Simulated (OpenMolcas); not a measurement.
**HF/ANO-S-VDZ run of C5H10 (trans-2-pentene)**

Aim: the vertical singlet–triplet gap of C5H10 (trans-2-pentene) at HF/ANO-S-VDZ, from 2 runs. 

The results are computed with OpenMolcas 26.06.

## (1) The structure to begin with

The species is C5H10 (15 atoms), meant as a singlet with charge 0. SMILES: `C/C=C/CC`. Geometry: relaxed at GFN2-xTB. This is one conformer, not always the lowest.

Bond lengths: C1–C2 1.493 Å, C2–C3 1.322 Å, C3–C4 1.496 Å, C4–C5 1.528 Å, C1–H6 1.087 Å, C1–H7 1.090 Å, C1–H8 1.090 Å, C2–H9 1.083 Å, C3–H10 1.083 Å, C4–H11 1.095 Å, C4–H12 1.092 Å, C5–H13 1.088 Å, C5–H14 1.088 Å, C5–H15 1.088 Å. Some angles: C1–C2–C3 124.8°, C2–C3–C4 124.9°, C3–C4–C5 111.4°, C1–C2–H9 115.2°, C3–C2–H9 119.9°, C2–C1–H6 111.1°, C2–C1–H7 110.3°, C2–C1–H8 110.2°, C2–C3–H10 119.9°, C4–C3–H10 115.2°.

## (2) Energy and forces at HF/ANO-S-VDZ

input.xyz

```xyz
15

C     -0.864920    -2.127420     1.142140
C      0.077310    -1.209260     0.436640
C     -0.283860    -0.142680    -0.256070
C      0.658780     0.777810    -0.965040
C      0.473880     2.224120    -0.507350
H     -1.891430    -1.781040     1.049190
H     -0.609560    -2.191720     2.199430
H     -0.795040    -3.132040     0.724930
H      1.125030    -1.474000     0.513930
H     -1.331430     0.121850    -0.332380
H      0.471460     0.721100    -2.042530
H      1.688570     0.462270    -0.786070
H     -0.542910     2.558680    -0.702370
H      1.160350     2.882590    -1.035130
H      0.663780     2.309750     0.560680
```

job.inp

```
&GATEWAY
COORD=input.xyz
BASIS=ANO-S-VDZ
GROUP=NoSym
&SEWARD
&SCF
PRORBITALS=0
&ALASKA
```

Command:

```sh
export MOLCAS_MEM=1860
pymolcas job.inp > job.log
```

The log of the run, cut to the lines that bear on the results:

```text
--- Start Module: gateway ---
[...]
--- Stop Module: gateway /rc=_RC_ALL_IS_WELL_ ---
[...]
      Basis functions           65
[...]
--- Start Module: scf ---
[...]
       Convergence after  10 Iterations
[...]
::    Total SCF energy                               -195.0760411710
[...]
      Total spin, S                                     0.0000000000
[...]
      Total electronic charge=   40.000000
      Total            charge=   -0.000000
[...]
      Dipole Moment (debye):
      Origin of the operator (angstrom)=    0.0096   -0.0749   -0.0235
                   X=  5.7879E-02               Y= -3.7309E-02               Z=  4.2981E-03           Total=  6.8996E-02
      Quadrupole Moment (debye*angstrom):
[...]
--- Stop Module: scf /rc=_RC_ALL_IS_WELL_ ---
[...]
--- Start Module: alaska ---
[...]
 *              Molecular gradients               *
 **************************************************
  Irreducible representation: a
 ------------------------------------------------------------------------------------------
                              X                       Y                       Z
 ------------------------------------------------------------------------------------------
  C1                3.79165051152430E-03    3.82556350837238E-03   -3.08714272029942E-03
  C2               -3.52788377878577E-03    3.70495258747461E-03   -1.88957270792223E-03
  C3                1.73530944946698E-03   -1.98605705704225E-03    3.10231582131149E-03
  C4               -3.63272409390891E-03   -7.87570033489837E-04    4.37514596436239E-03
  C5               -2.14643859723063E-03   -3.80712372400005E-03   -2.27770900714276E-04
  H6               -3.25804223768600E-05    1.42349339771231E-03   -8.97304265860056E-04
  H7                1.60917105430736E-03    1.32462954408324E-03   -1.02649606816163E-03
  H8                1.37187611723626E-03    1.27256727942893E-03   -1.15076926220015E-03
[...]
--- Stop Module: alaska /rc=_RC_ALL_IS_WELL_ ---
[...]
```

Wall time 8.4 s (1 thread of Arm Neoverse V2, shared host); peak memory 0.4 GiB.

## (3) The triplet, same level

input.xyz is that of step 2.

job.input

```
* C5H10 Hartree-Fock

&GATEWAY
 Coord=input.xyz
 Basis=ANO-S-VDZ
 Group=NoSym

&SEWARD

&SCF
 UHF
 Spin=3
 PrOrbitals=0

&ALASKA
```

Command:

```sh
export MOLCAS_MEM=1860
pymolcas job.input > job.log
```

The log of the run, cut to the lines that bear on the results:

```text
--- Start Module: gateway ---
[...]
--- Stop Module: gateway /rc=_RC_ALL_IS_WELL_ ---
[...]
      Basis functions           65
[...]
--- Start Module: scf ---
[...]
       Convergence after  17 Iterations
[...]
::    Total SCF energy                               -194.9438569294
[...]
      Total spin, S                                     1.0066864824
[...]
      Total electronic charge=   40.000000
      Total            charge=   -0.000000
[...]
      Dipole Moment (debye):
      Origin of the operator (angstrom)=    0.0096   -0.0749   -0.0235
                   X=  3.1352E-02               Y= -4.8669E-02               Z=  3.7813E-03           Total=  5.8017E-02
      Quadrupole Moment (debye*angstrom):
[...]
--- Stop Module: scf /rc=_RC_ALL_IS_WELL_ ---
[...]
--- Start Module: alaska ---
[...]
 *              Molecular gradients               *
 **************************************************
  Irreducible representation: a
 ------------------------------------------------------------------------------------------
                              X                       Y                       Z
 ------------------------------------------------------------------------------------------
  C1                1.22802042408932E-03   -2.02181955727809E-03    1.43698228946532E-03
  C2               -7.73112376986103E-02    1.84213296734518E-01   -1.18483186085285E-01
  C3                7.53954069432590E-02   -1.82715793839419E-01    1.18085064193075E-01
  C4               -6.73753288114476E-04    4.75313149474643E-03    5.09969551740319E-04
  C5               -2.39605759519290E-03   -5.89147231829479E-03    3.96691694530230E-04
  H6                1.07970329039375E-03    1.62840312270762E-03   -1.28138270698571E-03
  H7                2.39522265719394E-03    2.51412998465295E-03   -2.72571408488131E-03
  H8                2.94505231373916E-03    3.76642147977790E-03   -1.41310741553125E-03
[...]
--- Stop Module: alaska /rc=_RC_ALL_IS_WELL_ ---
[...]
```

It took 9.3 s on 1 thread of Arm Neoverse V2, shared host; peak memory 0.4 GiB.

## (4) Outcome

At HF/ANO-S-VDZ:

| quantity | value |
| --- | --- |
| singlet: total energy | -195.07604 Eh |
| singlet: dipole moment | 0.07 D |
| singlet: HOMO energy | -9.46 eV |
| singlet: LUMO energy | 3.41 eV |
| singlet: HOMO–LUMO gap | 12.88 eV |
| singlet: largest force on an atom | 0.319 eV/Å |
| triplet: total energy | -194.94386 Eh |
| triplet: dipole moment | 0.06 D |
| triplet: HOMO energy (highest over α and β) | -5.84 eV |
| triplet: LUMO energy (lowest over α and β) | 1.10 eV |
| triplet: ⟨S²⟩ | 2.020 |
| triplet: largest force on an atom | 11.944 eV/Å |
| vertical energy of the triplet above the singlet | 3.597 eV |

At this shape the triplet lies 3.60 eV (83 kcal/mol) above the singlet. The largest force (singlet) is 0.32 eV/Å: the shape isn't a stationary point for this species at this level.
